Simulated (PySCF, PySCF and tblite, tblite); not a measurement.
# C3H5Cl: conformers and averaged spectra, part 2 of 3

PySCF and tblite. Atoms count from 0.

## Step 12: Shieldings, conformer 2: PBE0/pcSseg-1 in cyclohexane

Job settings and geometry (Å):

```
{"job": {"xc": "PBE0", "basis": "pcSseg-1", "solvent": "cyclohexane", "kind": "nmr", "pop": false}, "charge": 0, "multiplicity": 1}
C      1.339051    -0.414881    -0.102706
C      0.357314     0.415760     0.239760
C     -1.109506     0.190069     0.073966
Cl    -1.542501    -1.376551    -0.655992
H      2.384622    -0.146803     0.064064
H      1.122615    -1.384426    -0.558331
H      0.597581     1.384571     0.696086
H     -1.619274     0.242049     1.048763
H     -1.549417     0.973688    -0.563236
```

Output:

```text
coarse grid: 7984 points
cycle   1  E = -577.1237904209  dE =  2.778e-01  |g| = 2.875e-01  |ddm| = 2.575e+00
cycle   2  E = -577.1213323117  dE =  2.458e-03  |g| = 3.171e-01  |ddm| = 5.556e-01
cycle   3  E = -577.1462698396  dE = -2.494e-02  |g| = 6.054e-02  |ddm| = 2.938e-01
cycle   4  E = -577.1470601603  dE = -7.903e-04  |g| = 2.573e-02  |ddm| = 6.209e-02
cycle   5  E = -577.1472222724  dE = -1.621e-04  |g| = 4.643e-03  |ddm| = 2.090e-02
cycle   6  E = -577.1472271241  dE = -4.852e-06  |g| = 1.241e-03  |ddm| = 4.619e-03
final grid: 72232 points
cycle   7  E = -577.1704973504  dE = -1.870e-05  |g| = 5.328e-03  |ddm| = 1.539e-02
cycle   8  E = -577.1704963875  dE =  9.629e-07  |g| = 5.409e-03  |ddm| = 8.234e-03
cycle   9  E = -577.1705038281  dE = -7.441e-06  |g| = 1.010e-03  |ddm| = 4.706e-03
cycle  10  E = -577.1705040472  dE = -2.191e-07  |g| = 2.772e-04  |ddm| = 9.782e-04
cycle  11  E = -577.1705040666  dE = -1.940e-08  |g| = 3.854e-05  |ddm| = 2.213e-04
cycle  12  E = -577.1705040669  dE = -3.181e-10  |g| = 1.478e-05  |ddm| = 4.921e-05
converged SCF energy = -577.1705040669

GIAO shielding tensors (ppm)
atom      isotropic    diamagn.    paramagn.     s11        s22        s33       span
  0 C       61.294     254.180    -192.886    -55.779     67.026    172.635    228.414
  1 C       43.366     256.131    -212.765    -75.210     54.305    151.003    226.213
  2 C      132.851     245.853    -113.001    106.634    131.214    160.705     54.071
  3 Cl     910.837    1146.786    -235.949    812.466    849.489   1070.556    258.089
  4 H       25.586      28.935      -3.349     23.150     24.816     28.793      5.642
  5 H       25.295      30.069      -4.774     22.205     23.307     30.374      8.169
  6 H       25.125      30.430      -5.305     23.173     25.250     26.952      3.778
  7 H       27.105      27.946      -0.841     21.138     26.245     33.934     12.796
  8 H       27.096      27.986      -0.890     21.141     26.230     33.916     12.776
```

Run time: 4.3 s. Hardware: 1 thread of Arm Neoverse V1, shared host; peak memory 0.48 GiB.

Key values: HOMO -7.72 eV, LUMO 0.20 eV; dipole 2.19 D.

## Step 13: Single-point energy, conformer 2: PBE0/def2-TZVP in cyclohexane

Changed since step 12:

```diff
@@ -1,2 +1,2 @@
-{"job": {"xc": "PBE0", "basis": "pcSseg-1", "solvent": "cyclohexane", "kind": "nmr", "pop": false}, "charge": 0, "multiplicity": 1}
+{"job": {"xc": "PBE0", "basis": "def2-TZVP", "solvent": "cyclohexane", "kind": "sp"}, "charge": 0, "multiplicity": 1}
 C      1.339051    -0.414881    -0.102706
```

Output:

```text
coarse grid: 7984 points
cycle   1  E = -577.2432144224  dE =  2.692e-01  |g| = 3.040e-01  |ddm| = 2.128e+00
cycle   2  E = -577.2405170417  dE =  2.697e-03  |g| = 3.292e-01  |ddm| = 5.358e-01
cycle   3  E = -577.2674434996  dE = -2.693e-02  |g| = 6.056e-02  |ddm| = 2.643e-01
cycle   4  E = -577.2681091724  dE = -6.657e-04  |g| = 3.325e-02  |ddm| = 5.559e-02
cycle   5  E = -577.2683810069  dE = -2.718e-04  |g| = 4.817e-03  |ddm| = 2.083e-02
cycle   6  E = -577.2683862793  dE = -5.272e-06  |g| = 1.318e-03  |ddm| = 4.712e-03
final grid: 72232 points
cycle   7  E = -577.2615188673  dE = -3.148e-05  |g| = 5.618e-03  |ddm| = 3.544e-02
cycle   8  E = -577.2615173380  dE =  1.529e-06  |g| = 5.881e-03  |ddm| = 7.614e-03
cycle   9  E = -577.2615260829  dE = -8.745e-06  |g| = 1.026e-03  |ddm| = 4.108e-03
cycle  10  E = -577.2615263067  dE = -2.238e-07  |g| = 2.864e-04  |ddm| = 8.115e-04
cycle  11  E = -577.2615263267  dE = -2.002e-08  |g| = 6.494e-05  |ddm| = 2.040e-04
cycle  12  E = -577.2615263277  dE = -9.434e-10  |g| = 1.717e-05  |ddm| = 5.962e-05
converged SCF energy = -577.2615263277
```

Run time: 4 s. Hardware: 1 thread of Arm Neoverse V1, shared host; peak memory 0.67 GiB.

In short: HOMO -7.67 eV, LUMO 0.15 eV; dipole 2.10 D.

## Step 14: Averages: properties at PBE0/pcSseg-1 in cyclohexane

Job settings and geometry (Å):

```
{"job": {"study": "conf", "smiles": "C=CCCl", "search": {"seed": 9361, "n_embed": 90, "ff_keep": 14, "window": 4.0, "nmax": 5, "temps": [250, 273.15, 298.15, 323.15, 373.15], "t_ref": 298.15, "order": 0.001, "geom": true}, "level": {"nmr": {"xc": "PBE0", "basis": "pcSseg-1", "solvent": "cyclohexane"}, "sp": {"xc": "PBE0", "basis": "def2-TZVP", "solvent": "cyclohexane"}}, "kind": "conf"}, "charge": 0, "multiplicity": 1}
C      1.403127    -0.239538    -0.155746
C      0.291199     0.478801    -0.000192
C     -1.081153    -0.093996    -0.045489
Cl    -1.956019     0.196988     1.497752
H      2.390779     0.227847    -0.133100
H      1.367332    -1.322249    -0.312201
H      0.352791     1.559803     0.167633
H     -1.689961     0.377238    -0.830204
H     -1.064533    -1.178899    -0.213630
```

Output:

```text
conformer  sym    E(xTB)   E(DFT)   G(298.15 K)  weight  dipole/D
    1     C1      0.000    0.000    0.000   0.7691    2.175
    2     Cs      0.732    0.481    0.713   0.2309    2.102

mean shielding (ppm) by class
class atoms           250 K   273.15 K   298.15 K   323.15 K   373.15 K
  0 C  0             58.172     58.212      58.25     58.283     58.339
  1 C  1             40.831     40.864     40.895     40.922     40.967
  2 C  2            132.752    132.754    132.755    132.756    132.758
  3 Cl 3            854.198    854.926    855.614    856.219    857.236
  4 H  4             25.698     25.697     25.695     25.694     25.692
  5 H  5             25.565     25.561     25.558     25.555      25.55
  6 H  6             25.133     25.133     25.133     25.133     25.133
  7 H  7,8           27.245     27.243     27.241     27.239     27.237
```

Against the first level, at 298 K (shieldings, ppm; largest changes first):

```
 atoms  PBE0/pcSseg-1  PBE0/pcSseg-1 in cyclohexane  change
   Cl3            848                           856      +7
    C0           58.8                          58.2    -0.5
    C2          133.0                         132.8    -0.3
    C1           41.2                          40.9    -0.3
H7, H8          27.36                         27.24   -0.12
    H4          25.78                         25.70   -0.08
    H6          25.21                         25.13   -0.08
    H5          25.62                         25.56   -0.06
```

Weights: from PBE0/def2-TZVP energies 1: 74 %, 2: 26 %; from PBE0/def2-TZVP in cyclohexane energies 1: 77 %, 2: 23 % (with a dispersion term where the level has one and the same thermal terms, so they don't follow from the SCF energies alone).

## Step 15: Shieldings, conformer 1: PBE0/pcSseg-1 in chloroform

Job settings and geometry (Å):

```
{"job": {"xc": "PBE0", "basis": "pcSseg-1", "solvent": "chloroform", "kind": "nmr", "pop": false}, "charge": 0, "multiplicity": 1}
C      1.403127    -0.239538    -0.155746
C      0.291199     0.478801    -0.000192
C     -1.081153    -0.093996    -0.045489
Cl    -1.956019     0.196988     1.497752
H      2.390779     0.227847    -0.133100
H      1.367332    -1.322249    -0.312201
H      0.352791     1.559803     0.167633
H     -1.689961     0.377238    -0.830204
H     -1.064533    -1.178899    -0.213630
```

Output:

```text
coarse grid: 7984 points
cycle   1  E = -577.1299849333  dE =  2.553e-01  |g| = 2.675e-01  |ddm| = 2.540e+00
cycle   2  E = -577.1323757597  dE = -2.391e-03  |g| = 2.658e-01  |ddm| = 4.840e-01
cycle   3  E = -577.1493317112  dE = -1.696e-02  |g| = 4.555e-02  |ddm| = 2.305e-01
cycle   4  E = -577.1497299888  dE = -3.983e-04  |g| = 2.393e-02  |ddm| = 5.006e-02
cycle   5  E = -577.1498681669  dE = -1.382e-04  |g| = 5.051e-03  |ddm| = 1.854e-02
cycle   6  E = -577.1498739513  dE = -5.784e-06  |g| = 1.202e-03  |ddm| = 4.519e-03
final grid: 72232 points
cycle   7  E = -577.1731690615  dE = -2.052e-05  |g| = 5.703e-03  |ddm| = 1.545e-02
cycle   8  E = -577.1731671353  dE =  1.926e-06  |g| = 6.108e-03  |ddm| = 8.912e-03
cycle   9  E = -577.1731766775  dE = -9.542e-06  |g| = 1.151e-03  |ddm| = 5.103e-03
cycle  10  E = -577.1731769680  dE = -2.905e-07  |g| = 2.642e-04  |ddm| = 9.734e-04
cycle  11  E = -577.1731769850  dE = -1.702e-08  |g| = 4.921e-05  |ddm| = 2.130e-04
cycle  12  E = -577.1731769856  dE = -5.301e-10  |g| = 1.517e-05  |ddm| = 5.795e-05
converged SCF energy = -577.1731769856

GIAO shielding tensors (ppm)
atom      isotropic    diamagn.    paramagn.     s11        s22        s33       span
  0 C       56.681     254.538    -197.857    -56.454     69.513    156.985    213.439
  1 C       40.180     255.687    -215.507    -82.524     51.039    152.025    234.550
  2 C      132.487     245.928    -113.441    107.260    134.450    155.751     48.491
  3 Cl     846.740    1146.005    -299.265    664.966    782.512   1092.741    427.775
  4 H       25.647      28.937      -3.290     22.972     24.745     29.225      6.253
  5 H       25.547      30.193      -4.647     22.109     25.055     29.475      7.366
  6 H       25.092      30.328      -5.237     22.611     24.464     28.200      5.590
  7 H       26.989      28.021      -1.032     21.774     26.187     33.005     11.230
  8 H       27.369      29.034      -1.665     22.434     26.469     33.204     10.770
```

Run time: 4.3 s. Hardware: 1 thread of Arm Neoverse V1, shared host; peak memory 0.48 GiB.

This run: HOMO -7.86 eV, LUMO -0.33 eV; dipole 2.51 D.

## Step 16: Single-point energy, conformer 1: PBE0/def2-TZVP in chloroform

Changed since step 15:

```diff
@@ -1,2 +1,2 @@
-{"job": {"xc": "PBE0", "basis": "pcSseg-1", "solvent": "chloroform", "kind": "nmr", "pop": false}, "charge": 0, "multiplicity": 1}
+{"job": {"xc": "PBE0", "basis": "def2-TZVP", "solvent": "chloroform", "kind": "sp"}, "charge": 0, "multiplicity": 1}
 C      1.403127    -0.239538    -0.155746
```

Output:

```text
coarse grid: 7984 points
cycle   1  E = -577.2493027468  dE =  2.465e-01  |g| = 2.834e-01  |ddm| = 2.115e+00
cycle   2  E = -577.2518463022  dE = -2.544e-03  |g| = 2.763e-01  |ddm| = 4.471e-01
cycle   3  E = -577.2702226522  dE = -1.838e-02  |g| = 4.490e-02  |ddm| = 2.083e-01
cycle   4  E = -577.2705244807  dE = -3.018e-04  |g| = 2.916e-02  |ddm| = 4.547e-02
cycle   5  E = -577.2707308339  dE = -2.064e-04  |g| = 5.158e-03  |ddm| = 1.871e-02
cycle   6  E = -577.2707367787  dE = -5.945e-06  |g| = 1.452e-03  |ddm| = 4.501e-03
final grid: 72232 points
cycle   7  E = -577.2642351053  dE = -3.602e-05  |g| = 5.922e-03  |ddm| = 4.106e-02
cycle   8  E = -577.2642329233  dE =  2.182e-06  |g| = 6.385e-03  |ddm| = 8.402e-03
cycle   9  E = -577.2642432154  dE = -1.029e-05  |g| = 1.196e-03  |ddm| = 4.479e-03
cycle  10  E = -577.2642435303  dE = -3.150e-07  |g| = 2.698e-04  |ddm| = 8.383e-04
cycle  11  E = -577.2642435476  dE = -1.730e-08  |g| = 7.259e-05  |ddm| = 2.038e-04
cycle  12  E = -577.2642435488  dE = -1.153e-09  |g| = 1.707e-05  |ddm| = 7.041e-05
cycle  13  E = -577.2642435488  dE = -6.412e-11  |g| = 4.174e-06  |ddm| = 1.391e-05
converged SCF energy = -577.2642435488
```

Wall time 4.3 s (1 thread of Arm Neoverse V1, shared host); peak memory 0.64 GiB.

In short: HOMO -7.80 eV, LUMO -0.36 eV; dipole 2.37 D.

## Step 17: Shieldings, conformer 2: PBE0/pcSseg-1 in chloroform

Job settings and geometry (Å):

```
{"job": {"xc": "PBE0", "basis": "pcSseg-1", "solvent": "chloroform", "kind": "nmr", "pop": false}, "charge": 0, "multiplicity": 1}
C      1.339051    -0.414881    -0.102706
C      0.357314     0.415760     0.239760
C     -1.109506     0.190069     0.073966
Cl    -1.542501    -1.376551    -0.655992
H      2.384622    -0.146803     0.064064
H      1.122615    -1.384426    -0.558331
H      0.597581     1.384571     0.696086
H     -1.619274     0.242049     1.048763
H     -1.549417     0.973688    -0.563236
```

Output:

```text
coarse grid: 7984 points
cycle   1  E = -577.1264587669  dE =  2.752e-01  |g| = 2.831e-01  |ddm| = 2.574e+00
cycle   2  E = -577.1254281528  dE =  1.031e-03  |g| = 3.036e-01  |ddm| = 5.170e-01
cycle   3  E = -577.1481335744  dE = -2.271e-02  |g| = 5.455e-02  |ddm| = 2.654e-01
cycle   4  E = -577.1487543502  dE = -6.208e-04  |g| = 2.475e-02  |ddm| = 5.617e-02
cycle   5  E = -577.1489041286  dE = -1.498e-04  |g| = 4.402e-03  |ddm| = 1.943e-02
cycle   6  E = -577.1489084654  dE = -4.337e-06  |g| = 1.180e-03  |ddm| = 4.360e-03
final grid: 72232 points
cycle   7  E = -577.1721701568  dE = -1.875e-05  |g| = 5.340e-03  |ddm| = 1.537e-02
cycle   8  E = -577.1721693602  dE =  7.966e-07  |g| = 5.364e-03  |ddm| = 8.153e-03
cycle   9  E = -577.1721767146  dE = -7.354e-06  |g| = 9.519e-04  |ddm| = 4.567e-03
cycle  10  E = -577.1721769057  dE = -1.911e-07  |g| = 2.604e-04  |ddm| = 8.864e-04
cycle  11  E = -577.1721769227  dE = -1.696e-08  |g| = 3.675e-05  |ddm| = 1.995e-04
cycle  12  E = -577.1721769229  dE = -2.842e-10  |g| = 1.390e-05  |ddm| = 4.523e-05
converged SCF energy = -577.1721769229

GIAO shielding tensors (ppm)
atom      isotropic    diamagn.    paramagn.     s11        s22        s33       span
  0 C       62.175     254.412    -192.237    -54.502     68.128    172.898    227.399
  1 C       42.308     256.045    -213.737    -76.856     52.306    151.475    228.331
  2 C      132.516     246.015    -113.500    105.742    130.963    160.842     55.100
  3 Cl     916.920    1146.901    -229.981    820.363    858.093   1072.303    251.940
  4 H       25.558      28.912      -3.354     23.162     24.735     28.778      5.616
  5 H       25.343      30.141      -4.798     22.268     23.370     30.391      8.123
  6 H       24.996      30.304      -5.307     23.032     25.151     26.806      3.774
  7 H       26.992      27.826      -0.833     21.014     26.102     33.862     12.848
  8 H       26.982      27.864      -0.882     21.017     26.086     33.844     12.828
```

Wall time 4.3 s (1 thread of Arm Neoverse V1, shared host); peak memory 0.48 GiB.

Key values: HOMO -7.69 eV, LUMO 0.23 eV; dipole 2.40 D.

## Step 18: Single-point energy, conformer 2: PBE0/def2-TZVP in chloroform

Changed since step 17:

```diff
@@ -1,2 +1,2 @@
-{"job": {"xc": "PBE0", "basis": "pcSseg-1", "solvent": "chloroform", "kind": "nmr", "pop": false}, "charge": 0, "multiplicity": 1}
+{"job": {"xc": "PBE0", "basis": "def2-TZVP", "solvent": "chloroform", "kind": "sp"}, "charge": 0, "multiplicity": 1}
 C      1.339051    -0.414881    -0.102706
```

Output:

```text
coarse grid: 7984 points
cycle   1  E = -577.2459208928  dE =  2.665e-01  |g| = 2.996e-01  |ddm| = 2.127e+00
cycle   2  E = -577.2447574722  dE =  1.163e-03  |g| = 3.155e-01  |ddm| = 5.023e-01
cycle   3  E = -577.2693240402  dE = -2.457e-02  |g| = 5.425e-02  |ddm| = 2.382e-01
cycle   4  E = -577.2698304849  dE = -5.064e-04  |g| = 3.133e-02  |ddm| = 5.047e-02
cycle   5  E = -577.2700709086  dE = -2.404e-04  |g| = 4.541e-03  |ddm| = 1.929e-02
cycle   6  E = -577.2700755424  dE = -4.634e-06  |g| = 1.283e-03  |ddm| = 4.458e-03
final grid: 72232 points
cycle   7  E = -577.2631993379  dE = -3.157e-05  |g| = 5.603e-03  |ddm| = 3.535e-02
cycle   8  E = -577.2631980469  dE =  1.291e-06  |g| = 5.788e-03  |ddm| = 7.466e-03
cycle   9  E = -577.2632065371  dE = -8.490e-06  |g| = 9.730e-04  |ddm| = 3.974e-03
cycle  10  E = -577.2632067364  dE = -1.993e-07  |g| = 2.669e-04  |ddm| = 7.457e-04
cycle  11  E = -577.2632067536  dE = -1.719e-08  |g| = 6.156e-05  |ddm| = 1.842e-04
cycle  12  E = -577.2632067544  dE = -8.392e-10  |g| = 1.549e-05  |ddm| = 5.629e-05
converged SCF energy = -577.2632067544
```

Run time: 4 s. Hardware: 1 thread of Arm Neoverse V1, shared host; peak memory 0.64 GiB.

In short: HOMO -7.65 eV, LUMO 0.18 eV; dipole 2.32 D.

## Step 19: Boltzmann average: properties at PBE0/pcSseg-1 in chloroform

Job settings and geometry (Å):

```
{"job": {"study": "conf", "smiles": "C=CCCl", "search": {"seed": 9361, "n_embed": 90, "ff_keep": 14, "window": 4.0, "nmax": 5, "temps": [250, 273.15, 298.15, 323.15, 373.15], "t_ref": 298.15, "order": 0.001, "geom": true}, "level": {"nmr": {"xc": "PBE0", "basis": "pcSseg-1", "solvent": "chloroform"}, "sp": {"xc": "PBE0", "basis": "def2-TZVP", "solvent": "chloroform"}}, "kind": "conf"}, "charge": 0, "multiplicity": 1}
C      1.403127    -0.239538    -0.155746
C      0.291199     0.478801    -0.000192
C     -1.081153    -0.093996    -0.045489
Cl    -1.956019     0.196988     1.497752
H      2.390779     0.227847    -0.133100
H      1.367332    -1.322249    -0.312201
H      0.352791     1.559803     0.167633
H     -1.689961     0.377238    -0.830204
H     -1.064533    -1.178899    -0.213630
```

Output:

```text
conformer  sym    E(xTB)   E(DFT)   G(298.15 K)  weight  dipole/D
    1     C1      0.000    0.000    0.000   0.7854    2.372
    2     Cs      0.732    0.537    0.769   0.2146    2.324

mean shielding (ppm) by class
class atoms           250 K   273.15 K   298.15 K   323.15 K   373.15 K
  0 C  0             57.742     57.802      57.86     57.911     57.997
  1 C  1             40.591     40.614     40.637     40.656      40.69
  2 C  2            132.492    132.493    132.493    132.493    132.494
  3 Cl 3             860.29    861.065    861.801    862.451    863.549
  4 H  4              25.63     25.629     25.628     25.627     25.626
  5 H  5             25.507     25.505     25.503     25.501     25.498
  6 H  6             25.073     25.072     25.071      25.07     25.069
  7 H  7,8           27.142      27.14     27.138     27.136     27.133
```

Against the first level, at 298 K (shieldings, ppm; largest changes first):

```
 atoms  PBE0/pcSseg-1  PBE0/pcSseg-1 in chloroform  change
   Cl3            848                          862     +14
    C0           58.8                         57.9    -0.9
    C2          133.0                        132.5    -0.6
    C1           41.2                         40.6    -0.5
H7, H8          27.36                        27.14   -0.22
    H4          25.78                        25.63   -0.15
    H6          25.21                        25.07   -0.14
    H5          25.62                        25.50   -0.11
```

Weights: from PBE0/def2-TZVP energies 1: 74 %, 2: 26 %; from PBE0/def2-TZVP in chloroform energies 1: 79 %, 2: 21 % (with a dispersion term where the level has one and the same thermal terms, so they don't follow from the SCF energies alone).

## Step 20: Shieldings, conformer 1: PBE0/pcSseg-1 in acetone

Job settings and geometry (Å):

```
{"job": {"xc": "PBE0", "basis": "pcSseg-1", "solvent": "acetone", "kind": "nmr", "pop": false}, "charge": 0, "multiplicity": 1}
C      1.403127    -0.239538    -0.155746
C      0.291199     0.478801    -0.000192
C     -1.081153    -0.093996    -0.045489
Cl    -1.956019     0.196988     1.497752
H      2.390779     0.227847    -0.133100
H      1.367332    -1.322249    -0.312201
H      0.352791     1.559803     0.167633
H     -1.689961     0.377238    -0.830204
H     -1.064533    -1.178899    -0.213630
```

Output:

```text
coarse grid: 7984 points
cycle   1  E = -577.1316975797  dE =  2.536e-01  |g| = 2.656e-01  |ddm| = 2.540e+00
cycle   2  E = -577.1342955549  dE = -2.598e-03  |g| = 2.615e-01  |ddm| = 4.744e-01
cycle   3  E = -577.1506933847  dE = -1.640e-02  |g| = 4.404e-02  |ddm| = 2.227e-01
cycle   4  E = -577.1510645651  dE = -3.712e-04  |g| = 2.316e-02  |ddm| = 4.781e-02
cycle   5  E = -577.1511938087  dE = -1.292e-04  |g| = 4.809e-03  |ddm| = 1.772e-02
cycle   6  E = -577.1511990447  dE = -5.236e-06  |g| = 1.169e-03  |ddm| = 4.354e-03
final grid: 72232 points
cycle   7  E = -577.1744865241  dE = -2.057e-05  |g| = 5.700e-03  |ddm| = 1.545e-02
cycle   8  E = -577.1744848824  dE =  1.642e-06  |g| = 6.021e-03  |ddm| = 8.830e-03
cycle   9  E = -577.1744941925  dE = -9.310e-06  |g| = 1.091e-03  |ddm| = 4.959e-03
cycle  10  E = -577.1744944495  dE = -2.570e-07  |g| = 2.565e-04  |ddm| = 9.134e-04
cycle  11  E = -577.1744944655  dE = -1.601e-08  |g| = 4.788e-05  |ddm| = 2.026e-04
cycle  12  E = -577.1744944660  dE = -4.976e-10  |g| = 1.456e-05  |ddm| = 5.480e-05
converged SCF energy = -577.1744944660

GIAO shielding tensors (ppm)
atom      isotropic    diamagn.    paramagn.     s11        s22        s33       span
  0 C       56.199     254.590    -198.391    -57.082     68.222    157.455    214.536
  1 C       40.174     255.725    -215.551    -82.501     50.863    152.160    234.661
  2 C      132.298     246.036    -113.738    106.746    133.988    156.161     49.415
  3 Cl     852.150    1146.103    -293.954    672.268    789.527   1094.654    422.385
  4 H       25.589      28.901      -3.312     22.915     24.704     29.149      6.233
  5 H       25.476      30.117      -4.641     22.050     24.972     29.407      7.357
  6 H       25.061      30.314      -5.253     22.573     24.441     28.170      5.597
  7 H       26.916      27.942      -1.026     21.704     26.089     32.954     11.251
  8 H       27.282      28.943      -1.661     22.335     26.365     33.145     10.811
```

It took 4.3 s on 1 thread of Arm Neoverse V1, shared host; peak memory 0.48 GiB.

Key values: HOMO -7.84 eV, LUMO -0.32 eV; dipole 2.65 D.

(Part 2 of 3 ends here.)
